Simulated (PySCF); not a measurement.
Gas-phase reaction: 4 CH₃ → C₄H₆ (cyclic) + 3 H₂

Computed with PySCF (xtb for GFN2) and rigid-rotor harmonic-oscillator thermochemistry at 1 bar. Table values come from the NASA 1993 polynomials. † marks an energy on the PBE0/def2-TZVP geometry and frequencies; other levels use their own. MP2 freezes the core. 6-31G* has spherical d functions here. Open shells (unrestricted): CH₃ (multiplicity 2); the rest are closed-shell singlets. GFN2 has no spin-polarisation term. B3LYP is the form with VWN-RPA correlation. MP2 isn't extrapolated to the basis-set limit; its ΔH°(298 K) is -424.0 kJ in def2-SVP and -440.8 kJ in def2-TZVPP. The harmonic model lacks anharmonicity and excited electronic states, which grow with temperature; levels with a mode under 35 cm⁻¹ are left out. The table's entry may be an old estimate for C₄H₆ (cyclic) (not checked at source).

```csv
level,"ΔH°(298 K), kJ",minus table,"ΔG°(2000 K), kJ"
table,-430.9,-,-220.9
B3LYP/6-31G*,-394.5,36.4,-162.4
GFN2-xTB,-687.2,-256.3,-466.3
MP2/def2-SVP†,-424.0,6.9,-200.9
PBE/def2-SVP,-446.2,-15.3,-219.6
PBE0/def2-QZVP†,-383.4,47.5,-160.3
PBE0/def2-SVP†,-400.6,30.3,-177.5
PBE0/def2-TZVP,-386.7,44.2,-163.6
LDA/def2-TZVP†,-549.0,-118.1,-325.9
ωB97X-V/def2-TZVP†,-421.7,9.2,-198.6
```
